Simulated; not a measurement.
The input, for the program:

```yaml
crystal:
  periodic: [false, false, false]
  atoms:
    - {symbol: Al, position_ang: [-0.014558, 0.554795, 1.964999]}
    - {symbol: Al, position_ang: [-0.015392, -1.178604, 0.010515]}
    - {symbol: Al, position_ang: [0.032572, 0.597962, -1.975429]}
    - {symbol: H, position_ang: [-0.070204, 0.691909, -0.002295]}
basis:
  gaussian: {orbitals: cc-pVDZ}
magnetization: {spin_polarized: true, initial_magnetization: 2}
correlation: {method: ccsd, electrons: valence}
accuracy: high
output: {forces: true}
```

```sh
$ dft run in.yaml --threads 1 --pin off --events-out ev --progress --plain --max-ram 2393MiB
```

The program prints:

```
1294 factors; integrals over basis functions are off by at most 3.6e-9 eV
mean field evaluation 1: about -19761.6438 eV, gradient 5.5e0 eV
mean field evaluation 2: about -19761.6488 eV, gradient 5.5e0 eV
mean field evaluation 4: about -19762.2966 eV, gradient 1.3e0 eV
mean field evaluation 8: about -19762.4196 eV, gradient 2.2e-1 eV
mean field evaluation 16: about -19761.6439 eV, gradient 5.5e0 eV
mean field evaluation 32: about -19762.2142 eV, gradient 1.4e0 eV
mean field evaluation 64: about -19760.9746 eV, gradient 1.5e-1 eV
mean field evaluation 96: about -19760.3529 eV, gradient 1.0e-1 eV
mean field -19762.42574777 eV, -726.2557507771 hartree, gradient 3.4e-8 eV, S^2 2.236893; 6 other end points of the search recorded, 0 dependent functions left out
determinant -19762.42574777 eV, -726.2557507771 hartree, with singles and doubles -19767.76599408 eV, -726.4520012096 hartree
determinant -19761.05185500 eV, -726.2052611494 hartree, with singles and doubles -19766.32847630 eV, -726.3991734053 hartree
determinant -19760.97736281 eV, -726.2025236119 hartree, with singles and doubles -19766.41284280 eV, -726.4022738172 hartree
15 core orbitals not correlated: weight in the atoms' cores, before any rotation towards them, 1.000 or more for the frozen orbitals, at most 0.000 for the correlated occupied ones
reference -19762.42574777 eV, -726.2557507771 hartree; 6, 4 occupied and 38, 40 virtual orbitals, 1294 factors
second order -4.05225418 eV of doubles, -0.00000000 eV of singles
cycle   1  -5.34014269 eV  change    1.0e-4 eV  update   2.4e-3
cycle   2  -5.34040730 eV  change   -2.6e-4 eV  update   1.7e-3
...
cycle  19  -5.34163947 eV  change    4.8e-8 eV  update   5.6e-8
cycle  20  -5.34163937 eV  change    1.0e-7 eV  update   1.5e-7
cycle  21  -5.34163927 eV  change    9.8e-8 eV  update   6.2e-8
cycle  22  -5.34163924 eV  change    3.3e-8 eV  update   2.7e-8
cycle  23  -5.34163922 eV  change    1.2e-8 eV  update   1.3e-8
cycle  24  -5.34163922 eV  change   7.1e-10 eV  update   5.6e-9
cycle  25  -5.34163922 eV  change   3.9e-10 eV  update   2.9e-9
cycle  26  -5.34163922 eV  change  -1.2e-10 eV  update   1.6e-9
cycle  27  -5.34163922 eV  change  -8.0e-10 eV  update  9.5e-10
cycle  28  -5.34163922 eV  change  -4.8e-10 eV  update  4.8e-10
the calculation of the forces begins
Total energy: -19767.76738699 eV, -726.4520523979 hartree
Atom 0 at    -0.014558     0.554795     1.964999 Å, force     0.009167     0.134771     0.117398 eV/Å
Atom 1 at    -0.015392    -1.178604     0.010515 Å, force     0.000189    -0.174309    -0.154344 eV/Å
Atom 2 at     0.032572     0.597962    -1.975429 Å, force     0.007676    -0.002686     0.046885 eV/Å
Atom 3 at    -0.070204     0.691909    -0.002295 Å, force    -0.017032     0.042224    -0.009940 eV/Å
Dipole moment:    -0.000501     0.075215    -0.026618 e Å
```

Forces (eV/Å):
```
Al   0.009  0.135  0.117
Al   0.000 -0.174 -0.154
Al   0.008 -0.003  0.047
H   -0.017  0.042 -0.010
```

The T1 diagnostic is 0.053.

Ran on 1 thread of Arm Neoverse N1, shared host: 38 s wall, 0.31 GiB peak host memory.
